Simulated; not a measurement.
System: 1T (CdI2-type) PtSe₂. Method: HSE06-D3(BJ) (PAW).

Rigid layers of the crystal as relaxed at this level are moved apart:

| run | k mesh | layer repeat (Å) | energy against free layers (meV/Å²) | gap on the mesh (eV) |
|---|---|---|---|---|
| 1 | 12×12×8 | 4.88 | -53.51 | 0.000 |
| 2 | 12×12×8 | 5.08 | -51.26 | 0.000 |
| 3 | 12×12×6 | 5.48 | -44.35 | 0.552 |
| 4 | 12×12×6 | 6.08 | -32.50 | 1.145 |
| 5 | 12×12×4 | 8.08 | -7.99 | 1.928 |

The lowest energy of these points lies at a layer repeat of 4.88 Å, the shortest one run. The stress there still pulls the layers together, so the minimum lies at a shorter repeat, outside this range.

Spin–orbit coupling is not included.

Note: exact exchange on metals is sensitive to the k mesh and can open a false gap. In runs 1 and 2 the valence and conduction bands overlap, so the count of filled bands differs between k points.
